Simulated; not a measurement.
The input, for the program:

```yaml
crystal:
  periodic: [false, false, false]
  atoms:
    - {symbol: C, position_ang: [-0.004283, -0.004251, 0.004266]}
    - {symbol: H, position_ang: [0.623753, 0.625760, 0.633488]}
    - {symbol: H, position_ang: [-0.567689, -0.563331, 0.565324]}
    - {symbol: H, position_ang: [-0.630878, 0.623915, -0.628231]}
    - {symbol: H, position_ang: [0.625855, -0.635694, -0.621409]}
basis:
  gaussian: {orbitals: pcseg-2}
magnetization: {spin_polarized: false}
hamiltonian: {xc: {name: B3LYP}}
correlation: {method: ccsd_t, electrons: all, diis_vectors: 1}
```

```sh
$ dft run in.yaml --threads 1 --pin off --events-out ev --progress --plain --max-ram 2393MiB
```

Roughly how long does this take on 1 thread of Arm Neoverse V1, shared host, and how much host memory?

1.9 s wall and 0.19 GiB.

```
476 factors; integrals over basis functions are off by at most 1.1e-3 eV
mean field evaluation 1: about -1096.3141 eV, gradient 5.4e1 eV
mean field evaluation 2: about -1096.3183 eV, gradient 5.4e1 eV
mean field evaluation 4: about -1102.8330 eV, gradient 2.8e0 eV
mean field evaluation 8: about -1102.8538 eV, gradient 2.2e-2 eV
mean field -1102.85383989 eV, -40.5291310749 hartree, gradient 2.3e-6 eV, S^2 0.000000; 0 other end points of the search recorded, 0 dependent functions left out
reference -1093.80387982 eV, -40.1965511766 hartree; 5, 5 occupied and 81, 81 virtual orbitals, 476 factors
second order -5.64337364 eV of doubles, -0.15081633 eV of singles
cycle   1  -6.06732331 eV  change   -2.8e-1 eV  update   4.2e-2
cycle   2  -6.19496866 eV  change   -1.3e-1 eV  update   1.1e-2
cycle   3  -6.20991525 eV  change   -1.5e-2 eV  update   3.8e-3
cycle   4  -6.21606329 eV  change   -6.1e-3 eV  update   1.0e-3
cycle   5  -6.21592310 eV  change    1.4e-4 eV  update   3.5e-4
cycle   6  -6.21641596 eV  change   -4.9e-4 eV  update   1.2e-4
cycle   7  -6.21641033 eV  change    5.6e-6 eV  update   4.2e-5
cycle   8  -6.21645874 eV  change   -4.8e-5 eV  update   1.2e-5
cycle   9  -6.21645570 eV  change    3.0e-6 eV  update   4.1e-6
perturbative correction -0.17154357 eV, -0.0063041099 hartree
Total energy: -1100.19187910 eV, -40.4313058199 hartree
```
